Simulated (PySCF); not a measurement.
Work out the structure from these simulated measurements.

Formula: C5H11Cl.

- Dipole: 2.35 D [PBE0/pcSseg-1]
- NMR, other nuclei: isotropic shieldings of nuclei other than C and H, by class: 850 (1 Cl) ppm [GIAO PBE0/pcSseg-1]
- XPS: Cl2p3/2 205.7, C1s 290.7, C1s 290.7, C1s 290.7, C1s 290.9, C1s 292.2, Cl1s 2828.3 eV [ΔSCF SCAN, pcX-2 on the ionised atom, pcseg-1 elsewhere, spin-free X2C, 2p3/2 from a spin–orbit splitting computed afterwards within the 2p shell]
- Rotational structure: rotational constants A, B, C: 15.038, 0.792, 0.770 GHz [PBE0-D3(BJ)/def2-SVP]
- 1H NMR: chemical shifts (computed TMS as zero) by class: 3.21 (2 H), 1.50 (2 H), 1.22 (2 H), 1.01 (3 H), 0.92 (2 H) ppm [GIAO PBE0/pcSseg-1]
- 13C NMR: chemical shifts (computed TMS as zero) by class: 49.6 (1 C), 37.9 (1 C), 33.2 (1 C), 26.6 (1 C), 16.5 (1 C) ppm [GIAO PBE0/pcSseg-1]

Gas-phase values; electronic properties from PySCF, density fitting. Levels stand in brackets. Geometry: PBE0-D3(BJ)/def2-SVP, one conformer, isolated molecule. NMR values are class means; diastereotopic atoms form classes of their own.

Q: Propose a structure and show how it fits.

A: Numbering: `[CH3:1][CH2:2][CH2:3][CH2:4][CH2:5][Cl:6]`. Its formula, C5H11Cl, gives 0 degrees of unsaturation, so no ring and no π bond. 5 carbons fall into 5 classes; from least to most shielded: sp3 C–Cl carbon [C5] (49.6 ppm), chain CH2 carbon [C4] (37.9 ppm), chain CH2 carbon [C3] (33.2 ppm), chain CH2 carbon [C2] (26.6 ppm), methyl carbon [C1] (16.5 ppm). Hydrogen classes from least to most shielded: 2 H on an sp3 C–Cl carbon, C5 (3.21 ppm), 2 H on a chain CH2 carbon, C4 (1.50 ppm), 2 H on a chain CH2 carbon, C2 (1.22 ppm), 3 H on a methyl carbon, C1 (1.01 ppm), 2 H on a chain CH2 carbon, C3 (0.92 ppm). The other shieldings belong to: 850 ppm, alkyl chlorine [Cl6]. The core levels belong to: Cl2p3/2 205.7 eV, alkyl chlorine [Cl6]; C1s 290.7 eV, methyl carbon [C1]; C1s 290.7 eV, chain CH2 carbon [C2]; C1s 290.7 eV, chain CH2 carbon [C3]; C1s 290.9 eV, chain CH2 carbon [C4]; C1s 292.2 eV, sp3 C–Cl carbon [C5]; Cl1s 2828.3 eV, alkyl chlorine [Cl6]. The optimised geometry has point group Cs and is an asymmetric top. Structure: `CCCCCCl`. Computed isomers that give other values at the same levels: `CCC(C)(C)Cl` (13C chemical shifts (computed TMS as zero) by class: 74.6 (1 C), 41.0 (1 C), 33.9 (2 C), 10.8 (1 C) ppm); `CC(C)(C)CCl` (13C chemical shifts (computed TMS as zero) by class: 62.7 (1 C), 33.1 (1 C), 28.3 (3 C) ppm); `CCC(Cl)CC` (rotational constant A: 3.907 GHz; this holds for the one conformer computed). The assignments are read from this structure; whether some other isomer fits the data as well wasn't checked.

The values belong to the conformer `[CH3:1][CH2:2][CH2:3][CH2:4][CH2:5][Cl:6]`: C1–C2–C3–C4 180°, C2–C3–C4–C5 180°, C3–C4–C5–Cl6 180°.

Run times: 6 timed runs behind this (inputs of 17 atoms) needed 17 to 56 s of wall time each (median 27 s), on one thread of various Arm Neoverse and Intel Xeon processors. Of these: PBE0/pcSseg-1 NMR shielding (3 runs), 17 to 24 s each; PBE0-D3(BJ)/def2-SVP geometry optimisation (2 runs), 29 to 45 s each. Each time covers all that its run computed. The hosts were shared, so the times are rough.
